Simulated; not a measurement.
Born–Oppenheimer molecular dynamics of CH$_{4}$BF (7 atoms, charge 0, multiplicity 1). It starts at the highest image of a converged band. Of that band: Neighbouring images differ by up to 2.1 eV, so the band resolves the path poorly. A vibrational analysis at the climbing image gives one clearly imaginary mode, 1474i cm⁻¹: a first-order saddle point.

All numbers below come from RKS B3LYP-D4/def2-SVP.

```yaml
ensemble: NVE (velocity Verlet)
time_step: 0.5 fs
steps_asked: 200
starting_velocities_drawn_for: 100 K
seed: 8068
```

First frame:

```xyz
7
Properties=species:S:1:pos:R:3
B -0.269 0.049 0.433
H 0.680 0.326 1.159
C 1.759 0.021 0.089
H 1.839 -1.037 -0.203
H 1.762 0.695 -0.781
H 2.543 0.295 0.809
F -0.675 -0.350 -0.735
```

Task: How far do the bonds stretch over the last three quarters of this one trajectory? (Pairs bonded in most of those frames.)

Result: 
```tsv
bond	mean (Å)	spread (Å)	shortest	longest
B1–F7	1.285	0.005	1.28	1.30
H2–C3	1.126	0.093	0.97	1.28
C3–H4	1.102	0.030	1.05	1.16
C3–H5	1.104	0.035	1.04	1.16
C3–H6	1.105	0.033	1.03	1.19
```

Mean temperature of the second half: 2854 K. The conserved energy stayed within 0.85 meV per atom of its start (net change -0.0071 meV per atom), so the integration is sound. The kinetic energy rose, since the run started high on the potential surface and went downhill. It ends in pieces (BF + CH4), so much of that is their flight and rotation, not heat. A run of 0.1 ps of so small a system gives no equilibrium averages. The orbitals stay closed-shell, which can raise the energy where a bond breaks towards radicals; this wasn't checked here.

The run took 100 s on 1 thread of AMD EPYC 9R45 96-Core Processor (Zen 5), with other jobs on the host, peak memory 0.12 GiB.
